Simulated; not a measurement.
# Corundum V₂O₃

Method: r²SCAN (PAW).

Run with plane-wave cutoff 500 eV, 10×10×10 k mesh, Fermi–Dirac smearing 0.05 eV, ferromagnetic start, spin-polarised with parallel moments, scalar-relativistic PAW data made under PBE.

Cell: relaxed at this level.

For corundum V₂O₃, the equilibrium volume per atom is 10.00 Å³/atom, the lattice parameter a is 4.973 Å and the c axis length is 14.010 Å.

Note: the magnetic order was assumed, not searched for or taken from measurement; the relaxation could not lower the start's symmetry, so the cell can be a saddle point above a distorted one.

The computed numbers hold no vibrational or temperature effects.

The result took about 16 core-minutes (a rough figure).
